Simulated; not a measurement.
Born–Oppenheimer molecular dynamics of CH3F + H4Si (10 atoms, charge 0, multiplicity 1). It starts from a relaxed structure.

Level of theory: RKS CAM-B3LYP-D4/STO-3G.

| Item | Value |
| --- | --- |
| ensemble | NVT, Langevin thermostat |
| time step | 0.5 fs |
| steps asked | 266 |
| set temperature | 700 K |
| friction | 0.05 /fs |
| masses | H 2.014 u |
| seed | 356742 |

Frames 10 fs apart, positions in Å, forces in eV/Å.

Velocities at 10.0 fs (Å/ps):

```
Si -5.59 -1.21 2.48
H -3.58 2.67 8.21
H -8.73 -22.92 1.68
H -4.25 9.75 2.85
H 17.38 -3.90 -2.50
C -3.51 1.20 -8.77
F 2.88 -4.79 -2.24
H 13.92 -30.00 15.77
H 3.96 -6.77 4.56
H 20.16 3.35 -0.70
```

```xyz
10
Properties=species:S:1:pos:R:3:forces:R:3 time_fs=10.0 energy_less_start_eV=0.894 T=356
Si -0.129 -0.018 -1.701 -0.39 0.78 -1.92
H -0.234 -0.520 -3.066 0.72 0.06 0.32
H 1.270 0.208 -1.349 -0.62 -0.46 0.05
H -0.895 -1.061 -1.075 0.17 0.40 0.84
H -0.779 1.280 -1.939 0.15 -0.69 0.91
C 0.159 -0.032 1.752 1.37 1.13 1.08
F -0.221 0.903 0.727 0.38 -2.11 -0.75
H 1.300 -0.287 1.831 -2.10 0.75 -0.64
H -0.397 -0.963 2.001 -0.33 -0.15 -1.70
H -0.138 0.586 2.590 0.65 0.30 1.80
10
Properties=species:S:1:pos:R:3:forces:R:3 time_fs=20.0 energy_less_start_eV=0.265 T=758
Si -0.172 -0.024 -1.720 -0.76 0.53 0.05
H -0.167 -0.457 -3.057 -0.09 -0.46 -0.91
H 1.197 -0.018 -1.377 0.59 -0.11 0.56
H -1.007 -0.972 -1.000 0.30 0.44 -0.04
H -0.664 1.338 -1.825 -0.06 -0.41 0.42
C 0.172 -0.056 1.754 -0.60 1.14 -0.15
F -0.233 0.810 0.672 0.64 -1.07 1.21
H 1.208 -0.358 1.730 1.53 0.20 -0.75
H -0.337 -1.035 1.714 -0.87 0.24 0.28
H 0.090 0.471 2.747 -0.69 -0.48 -0.66
10
Properties=species:S:1:pos:R:3:forces:R:3 time_fs=30.0 energy_less_start_eV=0.363 T=786
Si -0.173 -0.014 -1.788 1.79 -0.33 -0.56
H 0.048 -0.483 -3.174 -0.63 0.32 0.85
H 1.197 -0.154 -1.231 -1.16 0.35 -0.18
H -1.101 -0.822 -1.084 -0.24 -0.59 0.02
H -0.714 1.313 -1.784 0.27 0.19 -0.15
C 0.189 -0.029 1.734 -0.89 -0.49 0.37
F -0.229 0.768 0.692 -0.91 2.08 -1.01
H 1.248 -0.188 1.532 1.02 -0.75 0.71
H -0.407 -0.966 1.575 0.63 -0.23 1.08
H 0.023 0.428 2.770 0.13 -0.56 -1.13
10
Properties=species:S:1:pos:R:3:forces:R:3 time_fs=40.0 energy_less_start_eV=0.769 T=788
Si -0.129 -0.013 -1.879 -2.54 -1.36 4.36
H -0.081 -0.516 -3.146 0.36 -0.52 -2.25
H 1.133 -0.169 -1.163 -0.38 0.14 -0.57
H -1.243 -0.869 -1.165 2.21 1.28 -1.22
H -0.700 1.293 -1.791 0.39 0.43 -0.42
C 0.235 0.007 1.670 -0.41 -0.22 3.36
F -0.199 0.859 0.691 -0.22 0.05 -2.13
H 1.319 -0.232 1.711 0.19 0.83 -0.24
H -0.218 -0.994 1.809 -0.74 -0.19 -1.23
H -0.127 0.530 2.598 1.14 -0.44 0.34
10
Properties=species:S:1:pos:R:3:forces:R:3 time_fs=50.0 energy_less_start_eV=0.711 T=436
Si -0.101 -0.043 -1.868 1.00 0.51 -2.84
H 0.039 -0.486 -3.321 0.11 0.55 1.91
H 1.056 -0.230 -1.087 1.14 0.19 -0.18
H -0.951 -0.909 -1.273 -2.13 -1.55 0.97
H -0.602 1.292 -1.882 0.00 0.25 0.06
C 0.237 0.005 1.748 -1.12 0.61 -4.43
F -0.159 0.936 0.608 1.23 -2.46 2.58
H 1.331 -0.167 1.800 0.01 0.59 0.01
H -0.205 -1.031 1.554 0.04 1.39 0.49
H -0.156 0.515 2.611 -0.27 -0.09 1.43
10
Properties=species:S:1:pos:R:3:forces:R:3 time_fs=60.0 energy_less_start_eV=0.519 T=788
Si -0.071 -0.046 -1.905 -0.05 0.64 0.46
H 0.373 -0.436 -3.222 -0.38 -0.41 0.15
H 1.089 -0.048 -1.050 0.11 0.13 -0.47
H -1.035 -0.884 -1.216 0.16 -0.08 -0.71
H -0.664 1.279 -2.068 0.37 -0.48 0.22
C 0.205 0.099 1.700 -1.02 -2.42 1.20
F -0.059 0.862 0.593 -1.43 2.01 -0.34
H 1.269 0.148 1.830 1.75 -0.53 0.59
H -0.116 -0.956 1.424 0.57 0.52 0.68
H -0.239 0.298 2.747 -0.07 0.61 -1.78
10
Properties=species:S:1:pos:R:3:forces:R:3 time_fs=70.0 energy_less_start_eV=0.654 T=662
Si -0.052 -0.024 -1.936 0.12 0.03 1.28
H 0.409 -0.351 -3.201 0.41 -1.31 -1.30
H 1.135 0.237 -1.142 -0.34 -0.44 -0.26
H -1.064 -0.912 -1.343 0.86 0.31 -0.41
H -0.635 1.194 -2.277 -0.79 1.26 0.32
C 0.279 0.061 1.682 -1.63 4.32 0.98
F 0.004 0.894 0.582 -0.38 0.13 0.00
H 1.322 0.124 1.899 1.70 0.29 0.99
H 0.081 -0.922 1.488 -1.07 -4.20 -1.02
H -0.391 0.384 2.551 1.14 -0.39 -0.60
10
Properties=species:S:1:pos:R:3:forces:R:3 time_fs=80.0 energy_less_start_eV=0.583 T=799
Si -0.007 0.013 -1.982 0.49 0.57 -1.98
H 0.367 -0.610 -3.305 -0.78 0.69 1.29
H 1.312 0.272 -1.432 -0.54 -0.30 0.31
H -0.908 -0.912 -1.314 0.48 0.34 0.11
H -0.661 1.335 -2.230 0.47 -1.32 0.25
C 0.354 0.095 1.652 3.30 -1.24 -0.50
F 0.056 0.942 0.568 0.61 -0.64 -0.28
H 1.475 0.026 2.015 -1.79 0.94 -1.27
H 0.147 -1.001 1.507 -0.79 0.76 -0.29
H -0.169 0.520 2.462 -1.45 0.21 2.35
10
Properties=species:S:1:pos:R:3:forces:R:3 time_fs=90.0 energy_less_start_eV=0.581 T=571
Si 0.016 0.077 -2.027 2.25 -1.20 0.85
H 0.193 -0.786 -3.131 -0.11 0.33 -1.29
H 1.379 0.108 -1.460 -0.97 0.48 -0.34
H -0.765 -0.765 -1.255 -0.92 -0.71 1.29
H -0.678 1.284 -2.167 -0.16 1.01 -0.54
C 0.450 0.191 1.613 -0.67 -2.11 -0.32
F 0.148 1.035 0.493 0.33 -0.93 1.41
H 1.571 0.152 1.841 -1.23 0.13 -0.43
H 0.066 -0.944 1.439 1.08 2.84 0.08
H -0.090 0.519 2.551 0.40 0.15 -0.71
10
Properties=species:S:1:pos:R:3:forces:R:3 time_fs=100.0 energy_less_start_eV=0.356 T=774
Si 0.077 0.086 -2.019 -1.15 -1.17 0.77
H 0.105 -0.507 -3.315 0.38 -0.57 -0.11
H 1.322 0.274 -1.397 1.03 -0.12 -0.09
H -0.782 -0.674 -1.099 0.45 0.28 -0.74
H -0.501 1.317 -2.288 -0.63 1.46 0.04
C 0.511 0.279 1.615 -1.68 1.65 -1.84
F 0.230 1.156 0.478 -0.25 -1.08 1.92
H 1.570 0.286 1.703 1.94 -0.13 0.78
H 0.194 -0.744 1.414 -0.30 -0.69 -0.38
H 0.012 0.581 2.564 0.20 0.37 -0.35
10
Properties=species:S:1:pos:R:3:forces:R:3 time_fs=110.0 energy_less_start_eV=0.367 T=638
Si 0.137 0.133 -2.029 -0.48 1.11 -1.04
H 0.254 -0.376 -3.403 0.17 -0.14 0.92
H 1.424 0.346 -1.403 -0.16 -0.66 -0.17
H -0.840 -0.657 -1.284 0.63 0.27 -0.17
H -0.361 1.487 -2.266 -0.07 -0.62 0.37
C 0.576 0.397 1.552 1.40 -1.56 2.92
F 0.316 1.220 0.524 -0.66 2.56 -1.74
H 1.670 0.307 1.788 -0.11 0.08 -0.46
H 0.236 -0.593 1.255 -0.34 -1.20 0.35
H 0.145 0.658 2.566 -0.38 0.16 -0.97
10
Properties=species:S:1:pos:R:3:forces:R:3 time_fs=120.0 energy_less_start_eV=0.418 T=524
Si 0.179 0.173 -2.020 1.37 0.86 -0.85
H 0.441 -0.338 -3.339 -0.45 -0.24 -0.02
H 1.472 0.064 -1.401 -0.09 0.19 0.18
H -0.748 -0.599 -1.306 -0.77 -0.50 0.36
H -0.236 1.547 -2.220 0.03 -0.31 0.33
C 0.738 0.432 1.558 0.95 -0.27 0.17
F 0.394 1.353 0.479 0.67 -1.84 1.87
H 1.905 0.379 1.806 -2.63 0.25 -1.00
H 0.340 -0.635 1.428 0.74 1.16 -0.81
H 0.230 0.705 2.512 0.19 0.71 -0.22
```

Of the whole run (133 fs, mean temperature of the second half 731 K): A run of 0.13 ps of so small a system gives no equilibrium averages. Limits of this set-up: minimal basis.

Run time: 14 min on 1 thread of AMD EPYC (Zen 3), on a shared host, peak memory 0.099 GiB.
